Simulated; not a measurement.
**Molecular dynamics of H3N**

The input (input.yaml):

```yaml
crystal:
  periodic: [false, false, false]
  atoms:
    - { symbol: "N", position_ang: [-0.07075, 0.264645, 0.122334] }
    - { symbol: H, position_ang: [0.506657, -0.341817, 0.735329] }
    - { symbol: H, position_ang: [-0.937168, -0.256626, -0.14437] }
    - { symbol: H, position_ang: [0.434133, 0.416348, -0.736619] }
basis:
  gaussian: { orbitals: def2-SVP }
hamiltonian:
  xc: b3lyp
  dispersion: d4
md:
  timestep: 2.0
  n_steps: 40
  ensemble: nvt_nose_hoover
  temperature: 1000.0
  initial_velocities: maxwell_boltzmann
  seed: 979324
scf:
  lower_state_search: "off"
```

Run as:

```bash
$ dft run input.yaml --threads 1 --pin off --max-ram 2048MiB --backend cpu --events-out ev --progress --plain --runs-dir out
```

It goes on from the last frame of an earlier run, with new velocities.

Output, in part (step lines, the closing report, with atoms numbered from 0):

```
md step     0: t =     0.00 fs  T =  1000.0 K  F+E_penalty+E_count = -1537.68408552 eV  E_kin = 0.258520 eV  conserved = -1537.42556552 eV  (11 SCF iters)
[... lines left out ...]
Total energy: -1537.47522382 eV, -56.5011723372 hartree
Atom 0 at    -0.079232     0.269847     0.120697 Å, force     4.104783     0.271299     2.481867 eV/Å
Atom 1 at     0.531033    -0.400104     0.758270 Å, force    -1.547242     1.661655    -1.760827 eV/Å
Atom 2 at    -0.850813    -0.237015    -0.132494 Å, force    -2.846758    -1.938107    -0.721880 eV/Å
Atom 3 at     0.441262     0.382735    -0.748681 Å, force     0.289216     0.005153     0.000840 eV/Å
Dipole moment:     0.078590    -0.313972    -0.164724 e Å
```

The steps, from the saved trajectory:

```csv
time (fs),T (K),potential energy less start (eV),conserved less start (meV/atom)
0.0,1000,0.000,0.00
2.0,202,0.311,26.11
4.0,680,0.128,11.29
6.0,170,0.281,16.64
8.0,496,0.057,-18.27
10.0,233,0.231,8.06
12.0,450,0.144,0.40
14.0,545,0.090,-7.24
16.0,584,0.131,5.60
18.0,715,0.137,15.35
20.0,350,0.227,13.98
22.0,567,0.146,7.80
24.0,194,0.310,24.42
26.0,604,0.080,-6.60
28.0,417,0.176,5.06
30.0,618,0.123,4.53
32.0,556,0.111,-2.75
34.0,561,0.122,0.15
36.0,481,0.236,23.13
38.0,406,0.243,19.95
40.0,463,0.197,11.81
42.0,511,0.278,34.90
44.0,647,0.335,57.66
46.0,805,0.240,43.63
48.0,809,0.238,42.88
50.0,893,0.274,56.73
52.0,749,0.240,38.33
54.0,507,0.241,22.42
56.0,469,0.290,31.96
58.0,480,0.265,25.91
60.0,902,0.126,17.86
62.0,784,0.323,58.90
64.0,1033,0.230,50.93
66.0,650,0.335,51.72
68.0,959,0.321,67.62
70.0,501,0.511,84.62
72.0,835,0.287,49.75
74.0,533,0.386,54.39
76.0,873,0.362,69.58
78.0,887,0.309,56.26
80.0,935,0.209,33.56
```

All steps were run. The conserved energy changed by up to 85 meV per atom, so the integration failed: the time step of 2 fs is too long for the fastest motions that this run met, and the later frames carry no physical meaning.

The same pairs are bonded in the first frame and the last. Pairs count as bonded within 1.25 times the sum of covalent radii (0.12 Å more for H–H).

Last frame:

```xyz
4
Properties=species:S:1:pos:R:3
N -0.079 0.270 0.121
H 0.531 -0.400 0.758
H -0.851 -0.237 -0.133
H 0.441 0.383 -0.749
```

The run took 7.7 s on 1 thread of Arm Neoverse V2 (shared host), peak memory 0.069 GiB.
